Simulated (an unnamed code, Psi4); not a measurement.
Torsional profile of acetic acid, SMILES CC(=O)O. Scanned: dihedral O4–C2–O3–H8; all other coordinates were relaxed at B3LYP-D3(BJ)/def2-SVP. Points at φ and −φ are mirror images.

Atom numbering (GFN2-xTB optimised geometry, Å):
```
8

C     -0.9545    -0.1551     0.0169
C      0.4565     0.3124    -0.1937
O      1.3325    -0.4403     0.4878
O      0.7990     1.2377    -0.8770
H     -1.6390     0.4703    -0.5468
H     -1.0403    -1.1902    -0.3044
H     -1.1917    -0.1105     1.0770
H      2.2374    -0.1241     0.3401
```

- PBE/def2-TZVP // B3LYP-D3(BJ)/def2-SVP (Psi4)
- PBE-D3(BJ)/def2-TZVP // B3LYP-D3(BJ)/def2-SVP (Psi4)
- PBE0/def2-TZVP // B3LYP-D3(BJ)/def2-SVP (Psi4)
- CCSD(T)/cc-pVTZ = CCSD(T) on RHF/cc-pVTZ, frozen core // B3LYP-D3(BJ)/def2-SVP run with the unnamed code

Energies relative to the lowest point of each profile, in mEh; the last columns give the difference from CCSD(T):

```tsv
φ / °	PBE/def2-TZVP	PBE-D3(BJ)/def2-TZVP	PBE0/def2-TZVP	CCSD(T)/cc-pVTZ	PBE/def2-TZVP − CCSD(T)/cc-pVTZ	PBE-D3(BJ)/def2-TZVP − CCSD(T)/cc-pVTZ	PBE0/def2-TZVP − CCSD(T)/cc-pVTZ
-160	9.7	9.6	10.1	10.0	-0.3	-0.4	0.1
-140	13.7	13.6	13.9	13.6	0.1	0.0	0.4
-120	18.5	18.4	18.5	17.8	0.7	0.6	0.7
-100	21.4	21.4	21.2	20.3	1.1	1.1	0.9
-80	20.1	20.0	19.8	19.1	1.0	0.9	0.7
-60	14.7	14.7	14.7	14.2	0.5	0.5	0.5
-40	7.8	7.8	7.9	7.6	0.2	0.2	0.3
-20	2.2	2.2	2.2	2.1	0.0	0.0	0.1
0	0.0	0.0	0.0	0.0	0.0	0.0	0.0
20	2.2	2.2	2.2	2.1	0.0	0.0	0.1
40	7.8	7.8	7.9	7.6	0.2	0.2	0.3
60	14.7	14.7	14.7	14.2	0.5	0.5	0.5
80	20.1	20.0	19.8	19.1	1.0	0.9	0.7
100	21.4	21.4	21.2	20.3	1.1	1.1	0.9
120	18.5	18.4	18.5	17.8	0.7	0.6	0.7
140	13.7	13.6	13.9	13.6	0.1	0.0	0.4
160	9.7	9.6	10.1	10.0	-0.3	-0.4	0.1
180	8.2	8.1	8.6	8.5	-0.4	-0.5	0.1
```

PBE/def2-TZVP is furthest from CCSD(T)/cc-pVTZ at -100 (1.1 mEh, above); its mean absolute difference over the points is 0.5 mEh.

PBE-D3(BJ)/def2-TZVP is furthest from CCSD(T)/cc-pVTZ at -100 (1.1 mEh, above); its mean absolute difference over the points is 0.4 mEh.

PBE0/def2-TZVP is furthest from CCSD(T)/cc-pVTZ at -100 (0.9 mEh, above); its mean absolute difference over the points is 0.4 mEh.
